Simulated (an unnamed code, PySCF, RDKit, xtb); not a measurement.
# Which structure has the formula CH2NaO−?, part 2 of 2

Task: start from the formula CH2NaO− (charge -1), draw up candidate structures, narrow them down in stages, and characterise the one that lies lowest at 298.15 K.

xtb, the unnamed code and PySCF; isolated molecules.

### Step 12. Density, orbitals and dipole (PBE0/def2-TZVPD)

Contents of input.yaml:

```yaml
crystal:
  periodic: [false, false, false]
  atoms:
    - symbol: C
      position_ang: [0.360076, 0.295753, -2.262820]
    - symbol: Na
      position_ang: [-1.395240, 0.315464, -0.646597]
    - symbol: O
      position_ang: [0.673574, 1.154464, -1.410038]
    - symbol: H
      position_ang: [1.171194, 0.220953, -3.096462]
    - symbol: H
      position_ang: [-2.944125, 0.252986, 0.672530]
basis:
  gaussian:
    orbitals: def2-TZVPD
total_charge: -1
magnetization:
  spin_polarized: false
hamiltonian:
  xc: pbe0
output: {forces: true, orbitals: {seedname: orbitals}}
```

Run with:

```bash
$ dft run input.yaml --threads 1 --pin off --max-ram 2610MiB --events-out events.jsonl --progress --plain --runs-dir runs
```

Output, shortened:

```text
Warning: RAYON_NUM_THREADS=1 ignored (pool sized by the plan → 1); use --threads N
Functional definition: PBE0
  name "PBE0"
[...]
790 factors; their error is unknown
[...]
mean field -7526.44558375 eV, -276.5917735946 hartree, gradient 2.1e-5 eV, S^2 0.000000; 0 other end points of the search recorded, 0 dependent functions left out
[...]
reference -7526.44563514 eV, -276.5917754832 hartree; 14, 14 occupied and 116, 116 virtual orbitals, 790 factors
Total energy: -7526.44563514 eV, -276.5917754832 hartree
Atom 0 at     0.360076     0.295753    -2.262820 Å, force     0.160772     0.337883     0.302044 eV/Å
Atom 1 at    -1.395240     0.315464    -0.646597 Å, force     0.029865     0.014698    -0.008039 eV/Å
Atom 2 at     0.673574     1.154464    -1.410038 Å, force    -0.126417    -0.382026    -0.391193 eV/Å
Atom 3 at     1.171194     0.220953    -3.096462 Å, force    -0.035091     0.033718     0.076268 eV/Å
Atom 4 at    -2.944125     0.252986     0.672530 Å, force    -0.029130    -0.004272     0.020920 eV/Å
Dipole moment:     0.951842     0.139585    -0.676567 e Å
```

Run time: 10 s. Hardware: 1 thread of Intel Xeon at 2.50GHz (Skylake/Cascade Lake), shared host.

### Step 13. Frequencies after a tight-binding relaxation (GFN2-xTB)

Contents of start.xyz:

```xyz
5
c367a
C      0.360076     0.295753    -2.262820
Na    -1.395240     0.315464    -0.646597
O      0.673574     1.154464    -1.410038
H      1.171194     0.220953    -3.096462
H     -2.944125     0.252986     0.672530
```

Run with:

```bash
$ xtb start.xyz --gfn 2 --ohess tight --chrg -1
```

Output, shortened:

```text
* xtb version 6.7.1
[...]
          :  # basis functions                  14          :
[...]
          :  # electrons                        14          :
[...]
          :  Hamiltonian                  GFN2-xTB          :
[...]
          :  net charge                         -1          :
          :  unpaired electrons                  0          :
[...]
   *** convergence criteria satisfied after 16 iterations ***
[...]
   *** GEOMETRY OPTIMIZATION CONVERGED AFTER 11 ITERATIONS ***
[...]
   *** convergence criteria satisfied after 3 iterations ***
[...]
         ::                     SUMMARY                     ::
         :::::::::::::::::::::::::::::::::::::::::::::::::::::
         :: total energy              -7.574847094378 Eh    ::
         :: gradient norm              0.000098770558 Eh/a0 ::
         :: HOMO-LUMO gap              2.237432962289 eV    ::
         ::.................................................::
         :: SCC energy                -7.613747288760 Eh    ::
         :: -> isotropic ES            0.174741025914 Eh    ::
         :: -> anisotropic ES          0.006132022211 Eh    ::
         :: -> anisotropic XC          0.002363900794 Eh    ::
         :: -> dispersion             -0.003775097770 Eh    ::
         :: repulsion energy           0.038900194382 Eh    ::
         :: add. restraining           0.000000000000 Eh    ::
         :: total charge              -1.000000000000 e     ::
         :::::::::::::::::::::::::::::::::::::::::::::::::::::
[...]
         7        2.0000           -0.1052657              -2.8644 (HOMO)
         8                         -0.0230415              -0.6270 (LUMO)
[...]
     #   Z          covCN         q      C6AA      α(0)
     1   6 C        2.480    -0.097    30.695     9.046
     2  11 Na       2.203     0.461    71.264    27.319
     3   8 O        1.507    -0.527    23.608     6.553
Molecule has the following symmetry elements: (sigma)
It seems to be the Cs point group
     4   1 H        0.878    -0.188     9.986     4.947
     5   1 H        0.804    -0.649   440.343    32.962
[...]
          | TOTAL ENERGY               -7.574847094378 Eh   |
          | TOTAL ENTHALPY             -7.552831250614 Eh   |
          | TOTAL FREE ENERGY          -7.585923572325 Eh   |
          | GRADIENT NORM               0.000098719421 Eh/α |
[...]
```

### Step 14. Electronic excitations (TD-B3LYP/def2-SVPD)

An in-house driver calls PySCF's response routines at TD-B3LYP/def2-SVPD; it has no typed input.

Output:

```text
coarse grid: 5040 points
cycle   1  E = -276.4881815783  dE =  2.425e-02  |g| = 7.451e-01  |ddm| = 2.101e+00
cycle   2  E = -275.3907829909  dE =  1.097e+00  |g| = 2.190e+00  |ddm| = 4.828e+00
cycle   3  E = -276.6196012245  dE = -1.229e+00  |g| = 1.073e-01  |ddm| = 4.530e+00
cycle   4  E = -276.6253885545  dE = -5.787e-03  |g| = 6.140e-02  |ddm| = 4.008e-01
cycle   5  E = -276.6274690723  dE = -2.081e-03  |g| = 1.005e-02  |ddm| = 1.396e-01
cycle   6  E = -276.6274982890  dE = -2.922e-05  |g| = 2.362e-03  |ddm| = 1.475e-02
cycle   7  E = -276.6274994571  dE = -1.168e-06  |g| = 8.779e-04  |ddm| = 4.312e-03
final grid: 44480 points
cycle   8  E = -276.6654979913  dE = -1.134e-05  |g| = 1.699e-03  |ddm| = 2.664e-02
cycle   9  E = -276.6654969450  dE =  1.046e-06  |g| = 2.886e-03  |ddm| = 4.713e-03
cycle  10  E = -276.6654985799  dE = -1.635e-06  |g| = 5.609e-04  |ddm| = 2.422e-03
cycle  11  E = -276.6654986488  dE = -6.897e-08  |g| = 9.363e-05  |ddm| = 5.223e-04
cycle  12  E = -276.6654986516  dE = -2.781e-09  |g| = 2.222e-05  |ddm| = 1.827e-04
cycle  13  E = -276.6654986518  dE = -2.071e-10  |g| = 4.495e-06  |ddm| = 5.545e-05
converged SCF energy = -276.6654986518

Static polarisability (au): isotropic 71.730, principal 63.466 69.709 82.013

Singlet excitations
state   eV       nm        f      main configurations
  1   2.2162    559.4   0.00657   H->L 0.64, H->L+4 0.36
  2   2.6640    465.4   0.03571   H->L+1 0.98
  3   2.7013    459.0   0.01127   H->L+2 0.97
  4   2.7534    450.3   0.00128   H->L+4 0.63, H->L 0.36
  5   3.2044    386.9   0.10327   H-1->L 1.00
  6   3.2567    380.7   0.01227   H->L+3 0.96
  7   3.3398    371.2   0.10802   H-1->L+1 0.99
  8   3.5949    344.9   0.06075   H-1->L+2 0.97

Triplet excitations (Tamm-Dancoff, eV): 1.3838 2.4594 2.6490
```

The roots found:

| excited state | energy (eV) | strength |
| --- | --- | --- |
| 1 | 2.216 | 0.0066 |
| 2 | 2.664 | 0.0357 |
| 3 | 2.701 | 0.0113 |
| 4 | 2.753 | 0.0013 |
| 5 | 3.204 | 0.1033 |
| 6 | 3.257 | 0.0123 |
| 7 | 3.340 | 0.1080 |
| 8 | 3.595 | 0.0607 |

### Step 15. NMR shieldings (GIAO PBE0/pcSseg-1)

An in-house driver calls PySCF's response routines at GIAO PBE0/pcSseg-1; it has no typed input.

Output:

```text
coarse grid: 5040 points
cycle   1  E = -276.3690979127  dE =  1.792e-02  |g| = 7.416e-01  |ddm| = 1.850e+00
cycle   2  E = -275.9914216613  dE =  3.777e-01  |g| = 1.556e+00  |ddm| = 2.576e+00
cycle   3  E = -276.4891900185  dE = -4.978e-01  |g| = 1.322e-01  |ddm| = 1.868e+00
cycle   4  E = -276.4936970127  dE = -4.507e-03  |g| = 6.031e-02  |ddm| = 2.013e-01
cycle   5  E = -276.4946276528  dE = -9.306e-04  |g| = 1.053e-02  |ddm| = 7.222e-02
cycle   6  E = -276.4946712950  dE = -4.364e-05  |g| = 2.229e-03  |ddm| = 2.114e-02
cycle   7  E = -276.4946726632  dE = -1.368e-06  |g| = 4.488e-04  |ddm| = 2.883e-03
final grid: 44480 points
cycle   8  E = -276.5240616248  dE = -8.767e-07  |g| = 9.169e-03  |ddm| = 1.106e-02
cycle   9  E = -276.5240164012  dE =  4.522e-05  |g| = 1.798e-02  |ddm| = 1.381e-02
cycle  10  E = -276.5240758963  dE = -5.950e-05  |g| = 1.092e-03  |ddm| = 9.975e-03
cycle  11  E = -276.5240760590  dE = -1.627e-07  |g| = 1.180e-04  |ddm| = 6.176e-04
cycle  12  E = -276.5240760618  dE = -2.835e-09  |g| = 3.779e-05  |ddm| = 1.196e-04
cycle  13  E = -276.5240760622  dE = -3.816e-10  |g| = 8.773e-06  |ddm| = 6.547e-05
converged SCF energy = -276.5240760622

GIAO shielding tensors (ppm)
atom      isotropic    diamagn.    paramagn.     s11        s22        s33       span
  0 C     -260.979     252.865    -513.844   -760.017    -71.388     48.466    808.482
  1 Na     536.822     631.758     -94.936    477.686    543.805    588.976    111.290
  2 O     -792.358     404.165   -1196.523  -2206.190   -487.094    316.208   2522.398
  3 H       11.486      28.433     -16.948     -8.756     20.644     22.570     31.326
  4 H       26.512      26.557      -0.044     25.299     25.492     28.745      3.446
```

Isotropic shieldings (absolute, not shifts):

| atoms | shielding (ppm) |
| --- | --- |
| C1 | -261.0 |
| Na2 | 536.8 |
| O3 | -792.4 |
| H4 | 11.49 |
| H5 | 26.51 |

### Step 16. One electron fewer at the same geometry (PBE0/def2-TZVPD)

Contents of input.yaml:

```yaml
crystal:
  periodic: [false, false, false]
  atoms:
    - {symbol: C, position_ang: [0.360076, 0.295753, -2.262820]}
    - {symbol: Na, position_ang: [-1.395240, 0.315464, -0.646597]}
    - {symbol: O, position_ang: [0.673574, 1.154464, -1.410038]}
    - {symbol: H, position_ang: [1.171194, 0.220953, -3.096462]}
    - {symbol: H, position_ang: [-2.944125, 0.252986, 0.672530]}
basis:
  gaussian:
    orbitals: def2-TZVPD
hamiltonian:
  xc: pbe0
magnetization:
  spin_polarized: true
  initial_magnetization: 1
```

Run with:

```bash
$ dft run input.yaml --threads 1 --pin off --max-ram 2610MiB --events-out events.jsonl --progress --plain --runs-dir runs
```

Output:

```text
Warning: RAYON_NUM_THREADS=1 ignored (pool sized by the plan → 1); use --threads N
Functional definition: PBE0
  name "PBE0"
  parameter a = 0.25
  parameter kappa = 0.804
  parameter beta = 0.06672455060314922
  exchange = (1 - a)*pbe_x(kappa = kappa, mu = beta*pi^2/3) + a*exact_x
  correlation = pbe_c(beta = beta)
790 factors; their error is unknown
mean field evaluation 1: about -7518.5053 eV, gradient 3.4e1 eV
mean field evaluation 2: about -7476.9621 eV, gradient 8.8e1 eV
mean field evaluation 4: about -7523.6510 eV, gradient 1.1e1 eV
mean field evaluation 8: about -7524.2044 eV, gradient 1.5e0 eV
mean field evaluation 16: about -7524.2544 eV, gradient 8.6e-3 eV
mean field -7524.25435795 eV, -276.5112475319 hartree, gradient 6.7e-5 eV, S^2 0.772253; 0 other end points of the search recorded, 0 dependent functions left out
reference -7524.25440880 eV, -276.5112494005 hartree; 14, 13 occupied and 116, 117 virtual orbitals, 790 factors
Total energy: -7524.25440880 eV, -276.5112494005 hartree
```

Wall time 15 s (1 thread of Intel Xeon at 2.50GHz (Skylake/Cascade Lake), shared host).

Difference from the parent: 2.19 eV.

### Step 17. The triplet at the same geometry (PBE0/def2-TZVPD)

Edit input.yaml of step 16 so:

```diff
@@ -9,8 +9,5 @@
 basis:
-  gaussian:
-    orbitals: def2-TZVPD
-hamiltonian:
-  xc: pbe0
-magnetization:
-  spin_polarized: true
-  initial_magnetization: 1
+  gaussian: {orbitals: def2-TZVPD}
+total_charge: -1
+magnetization: {spin_polarized: true, initial_magnetization: 2}
+hamiltonian: {xc: {name: PBE0}}
```

Run with:

```bash
$ dft run input.yaml --threads 1 --pin off --max-ram 2610MiB --events-out events.jsonl --progress --plain --runs-dir runs
```

Output:

```text
Warning: RAYON_NUM_THREADS=1 ignored (pool sized by the plan → 1); use --threads N
Functional definition: PBE0
  name "PBE0"
  parameter a = 0.25
  parameter kappa = 0.804
  parameter beta = 0.06672455060314922
  exchange = (1 - a)*pbe_x(kappa = kappa, mu = beta*pi^2/3) + a*exact_x
  correlation = pbe_c(beta = beta)
790 factors; their error is unknown
mean field evaluation 1: about -7518.0266 eV, gradient 3.0e1 eV
mean field evaluation 2: about -7486.5471 eV, gradient 7.3e1 eV
mean field evaluation 4: about -7524.2742 eV, gradient 1.0e1 eV
mean field evaluation 8: about -7525.1308 eV, gradient 5.5e-2 eV
mean field evaluation 16: about -7525.1638 eV, gradient 4.7e-4 eV
mean field evaluation 32: about -7525.1444 eV, gradient 1.1e0 eV
mean field -7525.16379310 eV, -276.5446686574 hartree, gradient 1.8e-5 eV, S^2 2.008588; 8 other end points of the search recorded, 0 dependent functions left out
reference -7525.16385743 eV, -276.5446710214 hartree; 15, 13 occupied and 115, 117 virtual orbitals, 790 factors
Total energy: -7525.16385743 eV, -276.5446710214 hartree
```

It took 27 s on 1 thread of Intel Xeon at 2.50GHz (Skylake/Cascade Lake), shared host.

It lies 1.28 eV above the singlet.

### Step 18. Stability of the closed-shell solution (PBE0/def2-SVP)

Contents of geometry.xyz:

```xyz
5
CH2NaO
C      0.360076     0.295753    -2.262820
Na    -1.395240     0.315464    -0.646597
O      0.673574     1.154464    -1.410038
H      1.171194     0.220953    -3.096462
H     -2.944125     0.252986     0.672530
```

Contents of calc.py:

```python
# CH2NaO
from pyscf import gto, dft

system = gto.M(
    atom='geometry.xyz',
    charge=-1,
    spin=0,
    max_memory=1860,
    basis='def2-svp',
    verbose=3,
)

mf = dft.RKS(system)
mf.xc = 'pbe0'
mf = mf.density_fit(auxbasis='def2-universal-jkfit')
mf.grids.level = 3
mf.max_cycle = 100
mf.kernel()
if not mf.converged:
    mf = mf.newton().run(mf.mo_coeff, mf.mo_occ)

energy = mf.e_tot
print('E(%s) = %.9f' % ('PBE0', energy))
mo_i, mo_e, stable_i, stable_e = mf.stability(internal=True, external=True, return_status=True)
print('stable: internal', stable_i, 'external', stable_e)
```

Run with:

```bash
$ OMP_NUM_THREADS=1 python calc.py
```

Output:

```text
converged SCF energy = -276.393371765043
E(PBE0) = -276.393371765
<class 'pyscf.df.df_jk.DFRKS'> wavefunction is stable in the internal stability analysis
<class 'pyscf.df.df_jk.DFRKS'> wavefunction is stable in the real -> complex stability analysis
<class 'pyscf.df.df_jk.DFRKS'> wavefunction is stable in the RHF/RKS -> UHF/UKS stability analysis
stable: internal True external True
```

### Step 19. What came out

The summary covers parts 1 to 2.

| quantity | value |
| --- | --- |
| lowest structure found | [CH]1[O][NaH]1 ‡, singlet, Cs |
| next finalist | [H]1[C][O][NaH]1 ‡, singlet, 4.9 kcal/mol higher in G |
| share at equilibrium, among the finalists | 100.0 % |
| funnel | 12 starts, 10 minima at GFN2-xTB, 7 screening runs, 4 relaxed, 2 ranked |
| harmonic wavenumbers, lowest and highest (B3LYP-D3(BJ)/def2-SVPD) | 185 and 2311 cm⁻¹ |
| rotational constants, same geometry | 1.396, 0.2073, 0.1805 cm⁻¹ |
| HOMO energy (PBE0/def2-TZVPD) | -0.21 eV |
| LUMO energy (PBE0/def2-TZVPD) | 2.61 eV |
| HOMO–LUMO gap (to an unbound level, set by the basis) (PBE0/def2-TZVPD) | 2.81 eV |
| lowest excitation (TD-B3LYP/def2-SVPD) | 2.22 eV (f = 0.007) |
| strongest of the states computed, same level | 3.34 eV (f = 0.108) |
| lowest triplet excitation, same level, Tamm-Dancoff | 1.38 eV |
| vertical detachment energy | 2.19 eV |
| vertical triplet less singlet | +1.28 eV |

The search ends on `[CH]1[O][NaH]1` ‡. The next finalist is drawn with the same bonds, or is the same ion pair with the metal elsewhere. B3LYP-D3(BJ)/def2-SVPD, HF/def2-TZVPPD and MP2/def2-TZVPPD already put its bonding pattern lowest among the structures in one piece. In an anion, excitations above the detachment energy lie in the continuum and hang on the basis, so they needn't be bound states. Lowest found is not proven lowest: the search is finite, and each finalist counts with one conformer.

‡ marks the bonded skeleton alone, with all bonds drawn single: no Lewis structure was assigned that passes a check against the bond lengths.
